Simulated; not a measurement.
Input file:

```yaml
crystal:
  periodic: [false, false, false]
  atoms:
    - {symbol: B, position_ang: [0.000000, 0.000000, 1.817000]}
    - {symbol: Al, position_ang: [0.000000, 0.000000, -0.120000]}
    - {symbol: H, position_ang: [0.000000, 0.000000, -1.697000]}
basis:
  gaussian: {orbitals: "6-31G*"}
total_charge: 1
magnetization: {spin_polarized: true, initial_magnetization: 2}
hamiltonian: {xc: {name: B3LYP}}
correlation: {method: ccsdt_q, electrons: outside_noble_gas, diis_vectors: 1}
scf: {omitted_lower_state_checks: [cluster_reference]}
output: {forces: true}
```

```sh
$ dft run in.yaml --threads 1 --pin off --events-out ev --progress --plain --max-ram 2393MiB
```

Task: Roughly how long does this take on 1 thread of Arm Neoverse N1, shared host, and how much host memory?

Result: 47 s wall and 0.39 GiB.

```
these checks for a lower state are left out or cut short: cluster_reference
591 factors; integrals over basis functions are off by at most 1.1e-7 eV
mean field evaluation 1: about -7275.4891 eV, gradient 9.9e0 eV
mean field evaluation 2: about -7275.5372 eV, gradient 9.8e0 eV
mean field evaluation 4: about -7276.2951 eV, gradient 1.7e0 eV
mean field evaluation 8: about -7276.3290 eV, gradient 8.1e-2 eV
mean field evaluation 16: about -7276.3291 eV, gradient 6.5e-5 eV
mean field -7276.32911092 eV, -267.4001627533 hartree, gradient 1.9e-6 eV, S^2 2.001815; 2 other end points of the search recorded, 0 dependent functions left out
6 core orbitals not correlated: weight in the atoms' cores, before any rotation towards them, 1.000 or more for the frozen orbitals, at most 0.000 for the correlated occupied ones
reference -7258.38751611 eV, -266.7408213054 hartree; 4, 2 occupied and 26, 28 virtual orbitals, 591 factors
second order -1.97333907 eV of doubles, -0.14986470 eV of singles
cycle   1  -2.50407382 eV  change   -3.8e-1 eV  update   5.8e-2
cycle   2  -2.73442107 eV  change   -2.3e-1 eV  update   2.7e-2
cycle   3  -2.74906828 eV  change   -1.5e-2 eV  update   1.2e-2
cycle   4  -2.76576678 eV  change   -1.7e-2 eV  update   7.2e-3
cycle   5  -2.77066859 eV  change   -4.9e-3 eV  update   5.0e-3
...
cycle  30  -2.78093009 eV  change   -1.3e-6 eV  update   4.1e-6
cycle  31  -2.78093106 eV  change   -9.7e-7 eV  update   3.2e-6
cycle  32  -2.78093187 eV  change   -8.1e-7 eV  update   2.5e-6
cycle  33  -2.78093232 eV  change   -4.6e-7 eV  update   1.9e-6
cycle  34  -2.78093276 eV  change   -4.3e-7 eV  update   1.5e-6
cycle  35  -2.78093310 eV  change   -3.5e-7 eV  update   1.2e-6
cycle  36  -2.78093337 eV  change   -2.7e-7 eV  update   9.1e-7
cycle  37  -2.78093352 eV  change   -1.4e-7 eV  update   7.0e-7
cycle  38  -2.78093369 eV  change   -1.8e-7 eV  update   5.5e-7
cycle  39  -2.78093381 eV  change   -1.1e-7 eV  update   4.3e-7
perturbative correction -0.00277940 eV, -0.0001021411 hartree
the calculation of the forces begins
Total energy: -7261.17122932 eV, -266.8431208788 hartree
Atom 0 at     0.000000     0.000000     1.817000 Å, force    -0.000000     0.000000     2.161775 eV/Å
Atom 1 at     0.000000     0.000000    -0.120000 Å, force    -0.000000    -0.000000    -2.253641 eV/Å
Atom 2 at     0.000000     0.000000    -1.697000 Å, force    -0.000000     0.000000     0.091866 eV/Å
Dipole moment:     0.000000    -0.000000    -0.068868 e Å
Checks for a lower state left out: cluster_reference
```

Forces (eV/Å):
```
B    0.000  0.000  2.162
Al   0.000  0.000 -2.254
H    0.000  0.000  0.092
```
